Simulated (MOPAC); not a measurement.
# PM6-DH+ run of C5H11Cl (2-chloro-3-methylbutane)

Aim: the vertical ionisation energy of C5H11Cl (2-chloro-3-methylbutane) at PM6-DH+, from 2 runs. 

The results are computed with MOPAC 23.2.5.

6 further runs of the same task are left out: 6 set aside as unsound or not needed.

## Step 1: The structure to begin with

The species is C5H11Cl (17 atoms), meant as a singlet with charge 0. As SMILES, `CC(C)C(C)Cl`. Geometry: optimised at PM6-DH+. This is one conformer, not always the lowest.

Bond lengths: C1–C2 1.532 Å, C2–C3 1.534 Å, C2–C4 1.542 Å, C4–C5 1.516 Å, C4–Cl6 1.823 Å, C1–H7 1.098 Å, C1–H8 1.095 Å, C1–H9 1.096 Å, C2–H10 1.120 Å, C3–H11 1.095 Å, C3–H12 1.097 Å, C3–H13 1.096 Å, C4–H14 1.114 Å, C5–H15 1.098 Å, C5–H16 1.099 Å, C5–H17 1.099 Å. Some angles: C1–C2–C3 110.2°, C1–C2–C4 110.7°, C3–C2–C4 110.1°, C2–C4–C5 114.4°, C2–C4–Cl6 107.6°, C5–C4–Cl6 106.5°, C1–C2–H10 108.5°, C3–C2–H10 108.7°, C4–C2–H10 108.6°, C2–C1–H7 111.9°.

## Step 2: Vibrational wavenumbers at PM6-DH+

File c5h11cl.mop:

```
FORCE THERMO(200,600,200) PM6-DH+ THREADS=1 AUX(PRECISION=6)
C5H11Cl frequencies

C      0.433415 1     1.741456 1    -0.699549 1
C     -0.122320 1     0.328093 1    -0.498815 1
C      0.805449 1    -0.703385 1    -1.153658 1
C     -0.287924 1     0.014714 1     1.001890 1
C     -0.877706 1    -1.350354 1     1.295277 1
Cl    -1.448357 1     1.238465 1     1.694452 1
H     -0.269162 1     2.510335 1    -0.353087 1
H      1.375328 1     1.894807 1    -0.161863 1
H      0.626277 1     1.943428 1    -1.759280 1
H     -1.127523 1     0.268218 1    -0.988886 1
H      0.387706 1    -1.714785 1    -1.108652 1
H      0.963440 1    -0.468202 1    -2.213088 1
H      1.792323 1    -0.725985 1    -0.678530 1
H      0.666838 1     0.170915 1     1.553630 1
H     -0.203816 1    -2.157080 1     0.979463 1
H     -1.838846 1    -1.502251 1     0.785305 1
H     -1.066304 1    -1.485483 1     2.369720 1
```

The run is started by

```
$ mopac c5h11cl.mop
```

c5h11cl.out:

```text
MOPAC v23.2.5
PM6-DH+ CALCULATION RESULTS
[...]
           Empirical Formula: C5 H11 Cl  =    17 atoms
      MOLECULAR POINT GROUP   :   C1
[...]
 DIPOLE           X         Y         Z       TOTAL
 POINT-CHG.     0.901     2.569    -0.171     2.728
 HYBRID        -0.007    -0.104     0.049     0.115
 SUM            0.894     2.466    -0.123     2.626
          GRADIENT NORM =   0.08705
[...]
          ZERO POINT ENERGY      86.374 KCAL/MOL
[...]
 FREQUENCY            48.86         C  2 -- C  3          +9.5% (816.0%)      0.0%
[...]
 FREQUENCY           145.38         C  3 -- H 12         +24.0% (344.6%)      4.2%
[...]
 FREQUENCY          2708.90         C  2 -- H 10         +32.6% ( 58.0%)    100.0%
[...]
 FREQUENCY          2787.16         C  5 -- H 16         +33.5% ( 55.7%)     95.8%
[...]
 FREQUENCY          2789.05         C  3 -- H 12         +23.2% ( 46.4%)     96.0%
[...]
 FREQUENCY          2791.54         C  1 -- H  9         +24.0% ( 47.2%)     95.8%
[...]
   TEMP. (K)   PARTITION FUNCTION   H.O.F.    ENTHALPY  HEAT CAPACITY ENTROPY
                                   KCAL/MOL   CAL/MOLE    CAL/K/MOL  CAL/K/MOL
 298.00  VIB.     0.1230D+03                  3404.4883    23.1316    20.9872
         ROT.     0.2562D+06                   888.2803     2.9808    27.7290
         INT.     0.3151D+08                  4292.7686    26.1124    48.7162
         TRA.     0.1064D+28                  1480.4672     4.9680    39.9061
         TOT.                      -45.011    5773.2358    31.0804    88.6223
 200.00  VIB.     0.1865D+02                  1526.2625    15.4528    13.4458
         ROT.     0.1409D+06                   596.1613     2.9808    26.5403
[...]
           FORCE CONSTANT IN CARTESIAN COORDINATES (Millidynes/A)
    ATOM   CHEMICAL       X               Y               Z
   NUMBER   SYMBOL  FORCE CONSTANT  FORCE CONSTANT  FORCE CONSTANT
      1       C        7.051099        6.422933        6.364866
      2       C        7.610077        7.496951        7.016616
      3       C        6.556072        6.911714        6.330057
      4       C        7.235239        4.875850        6.736358
      5       C        7.293261        6.520725        6.324743
      6      Cl        0.955664        3.184405        0.425861
      7       H        1.270599        3.570084        0.595501
      8       H        1.252224        1.016777        3.125031
      9       H        1.213930        1.627573        2.548919
     10       H        1.126564        1.481758        3.070966
[...]
 * JOB ENDED NORMALLY *
[...]
```

Wall time 0.3 s (1 thread of Intel Xeon 6975P-C (Granite Rapids), shared host).

## Step 3: The doublet cation: the energy at PM6-DH+

File job.mop:

```
PM6-DH+ 1SCF DOUBLET DISP UHF CHARGE=1 THREADS=1 AUX(PRECISION=6)
C5H11Cl, PM6-DH+

C      0.433415 1     1.741456 1    -0.699549 1
C     -0.122320 1     0.328093 1    -0.498815 1
C      0.805449 1    -0.703385 1    -1.153658 1
C     -0.287924 1     0.014714 1     1.001890 1
C     -0.877706 1    -1.350354 1     1.295277 1
Cl    -1.448357 1     1.238465 1     1.694452 1
H     -0.269162 1     2.510335 1    -0.353087 1
H      1.375328 1     1.894807 1    -0.161863 1
H      0.626277 1     1.943428 1    -1.759280 1
H     -1.127523 1     0.268218 1    -0.988886 1
H      0.387706 1    -1.714785 1    -1.108652 1
H      0.963440 1    -0.468202 1    -2.213088 1
H      1.792323 1    -0.725985 1    -0.678530 1
H      0.666838 1     0.170915 1     1.553630 1
H     -0.203816 1    -2.157080 1     0.979463 1
H     -1.838846 1    -1.502251 1     0.785305 1
H     -1.066304 1    -1.485483 1     2.369720 1
```

The run is started by

```
$ mopac job.mop
```

job.out:

```text
MOPAC v23.2.5
PM6-DH+ CALCULATION RESULTS
[...]
           Empirical Formula: C5 H11 Cl  =    17 atoms
      MOLECULAR POINT GROUP   :   C1
[...]
     SCF FIELD WAS ACHIEVED
[...]
                              SUM =        189.19955 KCAL/MOL = FINAL HEAT OF FORMATION
          TOTAL ENERGY            =      -1007.54041 EV
          ELECTRONIC ENERGY       =      -4539.15651 EV
          CORE-CORE REPULSION     =       3531.61609 EV
          COSMO AREA              =        146.92 SQUARE ANGSTROMS
          COSMO VOLUME            =        145.42 CUBIC ANGSTROMS
          IONIZATION POTENTIAL    =         16.257360 EV
          ALPHA SOMO LUMO (EV)    =        -16.286 -5.613
          BETA  SOMO LUMO (EV)    =        -16.257 -9.825
          NO. OF ALPHA ELECTRONS  =         19
          NO. OF BETA  ELECTRONS  =         18
          MOLECULAR WEIGHT        =        106.5949         POINT GROUP:  C1
[...]
                             CARTESIAN COORDINATES
   1    C        0.433415000     1.741456000    -0.699549000
   2    C       -0.122320000     0.328093000    -0.498815000
   3    C        0.805449000    -0.703385000    -1.153658000
   4    C       -0.287924000     0.014714000     1.001890000
   5    C       -0.877706000    -1.350354000     1.295277000
   6   Cl       -1.448357000     1.238465000     1.694452000
   7    H       -0.269162000     2.510335000    -0.353087000
   8    H        1.375328000     1.894807000    -0.161863000
   9    H        0.626277000     1.943428000    -1.759280000
  10    H       -1.127523000     0.268218000    -0.988886000
  11    H        0.387706000    -1.714785000    -1.108652000
  12    H        0.963440000    -0.468202000    -2.213088000
  13    H        1.792323000    -0.725985000    -0.678530000
[...]
              NET ATOMIC CHARGES AND DIPOLE CONTRIBUTIONS
  ATOM NO.   TYPE          CHARGE      No. of ELECS.   s-Pop       p-Pop       d-Pop
    1          C          -0.520746        4.5207     1.09178     3.42897
    2          C          -0.004938        4.0049     1.09489     2.91005
    3          C          -0.481601        4.4816     1.08924     3.39236
    4          C          -0.061528        4.0615     1.17056     2.89097
    5          C          -0.522182        4.5222     1.09174     3.43044
    6         Cl           0.541972        6.4580     1.98975     4.45909     0.00919
    7          H           0.155637        0.8444     0.84436
    8          H           0.180370        0.8196     0.81963
    9          H           0.202076        0.7979     0.79792
   10          H           0.151679        0.8483     0.84832
   11          H           0.172494        0.8275     0.82751
   12          H           0.195497        0.8045     0.80450
[...]
 DIPOLE           X         Y         Z       TOTAL
 POINT-CHG.    -0.897     0.180     1.800     2.019
 HYBRID        -0.178     0.201     0.380     0.466
 SUM           -1.076     0.382     2.180     2.461
[...]
                    (S**2)  =    0.754496
[...]
 * JOB ENDED NORMALLY *
[...]
```

Wall time 0.1 s (1 thread of Intel Xeon 6975P-C (Granite Rapids), shared host).

## Step 4: What came out

Level: PM6-DH+.

```
                                          quantity           value
                 run 2, PM6-DH+: heat of formation  -45.0 kcal/mol
        run 2, PM6-DH+: lowest harmonic wavenumber         49 cm⁻¹
       run 2, PM6-DH+: highest harmonic wavenumber       2792 cm⁻¹
                 run 2, PM6-DH+: zero-point energy    361.4 kJ/mol
                      doublet cation: total energy    -37.02643 Eh
        doublet cation: HOMO energy (over α and β)       -16.26 eV
        doublet cation: LUMO energy (over α and β)        -9.82 eV
                 doublet cation: dispersion energy    -4.96 kJ/mol
                 doublet cation: heat of formation  189.2 kcal/mol
                              doublet cation: ⟨S²⟩           0.754
vertical ionisation energy (to the doublet cation)       10.156 eV
```

What this shows: Removing an electron at fixed nuclei costs 10.16 eV (234 kcal/mol). All 45 modes (run 2, PM6-DH+) are real, so the shape is a minimum at this level.
